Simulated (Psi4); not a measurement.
# CH5BN− (SMILES [BH3-]N=C): B3LYP/6-31G(d) (spherical functions)

What is the vertical ionisation energy of CH5BN− at B3LYP/6-31G* (spherical functions)? 

The results are computed with Psi4 1.11.

1 further run of the same task is left out (set aside as unsound or not needed).

## Step 1: The structure to begin with

CH5BN− has 8 atoms, charge -1, and is taken as a singlet. As SMILES, `[BH3-]N=C`. Geometry: relaxed at GFN2-xTB.

Bond lengths: B1–N2 1.547 Å, N2–C3 1.237 Å, B1–H4 1.227 Å, B1–H5 1.222 Å, B1–H6 1.227 Å, C3–H7 1.118 Å, C3–H8 1.106 Å. Angles: B1–N2–C3 122.9°, N2–B1–H4 109.8°, N2–B1–H5 108.3°, N2–B1–H6 109.4°, N2–C3–H7 126.8°, N2–C3–H8 120.8°, H4–B1–H5 110.1°, H4–B1–H6 109.4°, H5–B1–H6 109.9°, H7–C3–H8 112.4°.

## Step 2: A single-point energy at B3LYP/6-31G(d) (spherical functions)

Contents of job.py:

```python
import psi4

psi4.set_memory('1600 MB')
psi4.set_num_threads(1)
psi4.core.set_output_file('psi4.out', False)

mol = psi4.geometry("""
-1 1
B      0.165600     1.032650     0.317000
N      0.676790    -0.343350    -0.170270
C     -0.078150    -1.293200    -0.410600
H     -0.623460     1.495860    -0.501040
H      1.127090     1.777360     0.440280
H     -0.400090     0.897810     1.397340
H     -1.192360    -1.302570    -0.318090
H      0.324580    -2.264550    -0.754640
units angstrom
symmetry c1
no_reorient
no_com
""")

options = {'basis': '6-31G*', 'puream': True, 'e_convergence': 1e-09, 'd_convergence': 1e-08, 'scf_type': 'pk', 'dft_radial_points': 99, 'dft_spherical_points': 590}
psi4.set_options(options)

energy_value = psi4.energy("b3lyp")
print(f'total energy {energy_value:.8f} hartree = {energy_value * 27.211386:.5f} eV')
for k, v in sorted(psi4.core.scalar_variables().items()):
    print(f'{k:45s} {v:18.10f}')
```

Run with:

```console
python job.py
```

psi4.out:

```text
[...]
  Running in c1 symmetry.
[...]
  Nuclear repulsion =   63.941238414873794
[...]
  Multiplicity = 1
[...]
  Nalpha       = 12
  Nbeta        = 12
[...]
    Number of basis functions: 52
[...]
   @RKS iter   1:  -120.35921552190217   -3.52581e-01   1.45692e-02 DIIS/ADIIS
[...]
   @RKS iter  11:  -120.70671694398564   -2.81375e-12   5.68871e-09 DIIS
[...]
    Orbital Energies [Eh]
    ---------------------
    Doubly Occupied:
       1A    -14.080240     2A    -10.000863     3A     -6.449713
       4A     -0.663766     5A     -0.390762     6A     -0.284297
       7A     -0.228382     8A     -0.154080     9A     -0.133380
      10A     -0.065302    11A     -0.042291    12A      0.002047
[...]
  @RKS Final Energy:  -120.70671694398564
   => Energetics <=
    Nuclear Repulsion Energy =             63.9412384148737942
    One-Electron Energy =                -293.5314880044704751
    Two-Electron Energy =                 123.8697476652546214
    DFT Exchange-Correlation Energy =     -14.9862150196435877
    Empirical Dispersion Energy =           0.0000000000000000
    VV10 Nonlocal Energy =                  0.0000000000000000
    Total Energy =                       -120.7067169439856400
[...]
 Multipole Moments:
 ------------------------------------------------------------------------------------
     Multipole            Electronic (a.u.)      Nuclear  (a.u.)        Total (a.u.)
 ------------------------------------------------------------------------------------
 L = 1.  Multiply by 2.5417464519 to convert [e a0] to [Debye]
 Dipole X            :         -8.7941372            8.1870306           -0.6071066
 Dipole Y            :          7.1143600           -8.3062723           -1.1919123
 Dipole Z            :          3.0871009           -3.4140548           -0.3269539
 Magnitude           :                                                    1.3770012
[...]
```

The script printed:

```text
total energy -120.70671694 hartree = -3284.59707 eV
CURRENT ENERGY                                   -120.7067169440
CURRENT REFERENCE ENERGY                         -120.7067169440
DD SOLVATION ENERGY                                 0.0000000000
DFT FUNCTIONAL TOTAL ENERGY                      -120.7067169440
DFT TOTAL ENERGY                                 -120.7067169440
DFT VV10 ENERGY                                     0.0000000000
DFT XC ENERGY                                     -14.9862150196
GRID ELECTRONS ALPHA                               11.9999998588
GRID ELECTRONS BETA                                11.9999998588
GRID ELECTRONS TOTAL                               23.9999997175
NUCLEAR REPULSION ENERGY                           63.9412384149
ONE-ELECTRON ENERGY                              -293.5314880045
PCM POLARIZATION ENERGY                             0.0000000000
PE ENERGY                                           0.0000000000
SCF ITERATION ENERGY                             -120.7067169440
SCF ITERATIONS                                     11.0000000000
SCF TOTAL ENERGY                                 -120.7067169440
TWO-ELECTRON ENERGY                               123.8697476653
XC GRID RADIAL POINTS                              99.0000000000
XC GRID SPHERICAL POINTS                          590.0000000000
XC GRID TOTAL POINTS                           442810.0000000000
```

Wall time 10 s (1 thread of Intel Xeon Platinum 8488C (Sapphire Rapids), shared host); peak memory 0.88 GiB.

## Step 3: Doublet neutral CH5BN: energy and gradient at UB3LYP/6-31G(d) (spherical functions)

Contents of job.py:

```python
import psi4

psi4.set_memory('1600 MB')
psi4.set_num_threads(1)
psi4.set_output_file('psi4.out', False)

mol = psi4.geometry("""
0 2
B      0.31293865     1.95142568     0.59904318
N      1.27894774    -0.64883746    -0.32176367
C     -0.14768210    -2.44379382    -0.77592155
H     -1.17816865     2.82676572    -0.94682838
H      2.12989142     3.35872362     0.83200862
H     -0.75606053     1.69661501     2.64058990
H     -2.25323384    -2.46150056    -0.60110298
H      0.61336731    -4.27937930    -1.42606292
units au
symmetry c1
""")

options = {'reference': 'uks', 'puream': True, 'e_convergence': 1e-09, 'd_convergence': 1e-08, 'scf_type': 'pk', 'dft_radial_points': 99, 'dft_spherical_points': 590, 'maxiter': 200}
psi4.set_options(options)

e_tot, wfn = psi4.gradient('b3lyp/6-31G*', molecule=mol, return_wfn=True)
psi4.oeprop(wfn, 'QUADRUPOLE', 'MULLIKEN_CHARGES', 'LOWDIN_CHARGES')
print('gradient / Eh bohr^-1')
print(e_tot.np.round(6))
print(f'energy = {wfn.energy():.10f} Eh')
```

Run with:

```console
python job.py
```

psi4.out:

```text
[...]
  Running in c1 symmetry.
[...]
  Nuclear repulsion =   63.941238482815528
[...]
  Multiplicity = 2
[...]
  Nalpha       = 12
  Nbeta        = 11
[...]
    Number of basis functions: 52
[...]
   @UKS iter   1:  -120.45254821136618   -4.45914e-01   9.52075e-03 ADIIS/DIIS
[...]
   @UKS iter  15:  -120.61562854496265   -5.96856e-13   6.50506e-09 DIIS
[...]
   @S^2 Observed:                7.597184590E-01
[...]
  @UKS Final Energy:  -120.61562854496265
   => Energetics <=
    Nuclear Repulsion Energy =             63.9412384828155282
    One-Electron Energy =                -287.3120527359357084
    Two-Electron Energy =                 117.4642500039310420
    DFT Exchange-Correlation Energy =     -14.7090642957735049
    Empirical Dispersion Energy =           0.0000000000000000
    VV10 Nonlocal Energy =                  0.0000000000000000
    Total Energy =                       -120.6156285449626466
[...]
  -Total Gradient:
     Atom            X                  Y                   Z
    ------   -----------------  -----------------  -----------------
       1       -0.012974737142    -0.010258275337    -0.003704065888
       2        0.045706482606    -0.033763850273    -0.014629951445
       3        0.000889393698     0.055147639570     0.017536133101
       4       -0.011023487161     0.003788028275     0.007435492817
       5        0.003364094511    -0.007547036518    -0.002441779827
       6       -0.011772563640     0.006081133490    -0.001214622036
       7       -0.013867602157    -0.009223536522    -0.001780404669
       8       -0.000319708756    -0.004227789806    -0.001202310890
[...]
 Multipole Moments:
 ------------------------------------------------------------------------------------
     Multipole            Electronic (a.u.)      Nuclear  (a.u.)        Total (a.u.)
 ------------------------------------------------------------------------------------
 L = 1.  Multiply by 2.5417464519 to convert [e a0] to [Debye]
 Dipole X            :          1.4365518           -1.7273632           -0.2908114
 Dipole Y            :         -1.7569273            0.3230677           -1.4338596
 Dipole Z            :         -0.7036998            0.2609916           -0.4427082
 Magnitude           :                                                    1.5285663
 L = 2.  Multiply by 1.3450342976 to convert [e a0^2] to [Debye ang]
 Quadrupole XX       :        -35.6583996           21.2353847          -14.4230149
 Quadrupole XY       :         -6.9890610            7.8044965            0.8154355
[...]
```

On the terminal:

```text
gradient / Eh bohr^-1
[[-0.012975 -0.010258 -0.003704]
 [ 0.045706 -0.033764 -0.01463 ]
 [ 0.000889  0.055148  0.017536]
 [-0.011023  0.003788  0.007435]
 [ 0.003364 -0.007547 -0.002442]
 [-0.011773  0.006081 -0.001215]
 [-0.013868 -0.009224 -0.00178 ]
 [-0.00032  -0.004228 -0.001202]]
energy = -120.6156285450 Eh
```

Run time: 26 s. Hardware: 1 thread of Intel Xeon Platinum 8488C (Sapphire Rapids), shared host; peak memory 0.88 GiB.

## Step 4: What came out

Level: B3LYP/6-31G* (spherical functions).

| quantity | value |
| --- | --- |
| singlet CH5BN−: total energy | -120.70672 Eh |
| singlet CH5BN−: HOMO energy | 0.06 eV |
| singlet CH5BN−: LUMO energy | 5.86 eV |
| singlet CH5BN−: HOMO–LUMO gap (to an unbound level, set by the basis) | 5.80 eV |
| doublet neutral CH5BN: total energy | -120.61563 Eh |
| doublet neutral CH5BN: dipole moment | 3.89 D |
| doublet neutral CH5BN: HOMO energy (highest over α and β) | -7.57 eV |
| doublet neutral CH5BN: LUMO energy (lowest over α and β) | -4.99 eV |
| doublet neutral CH5BN: ⟨S²⟩ | 0.760 |
| doublet neutral CH5BN: largest force on an atom | 3.017 eV/Å |
| vertical detachment energy (to the doublet neutral) | 2.479 eV |

Removing an electron at fixed nuclei costs 2.48 eV (57 kcal/mol). −ε(HOMO) before ionisation, -0.06 eV, is 2.53 eV below this ionisation energy. The HOMO (singlet CH5BN−) lies at positive energy, 0.06 eV; only total energies tell whether the electron is bound. Mulliken charges (doublet neutral CH5BN) run from -0.12 on C3 to +0.21 on H7; they depend strongly on the basis.
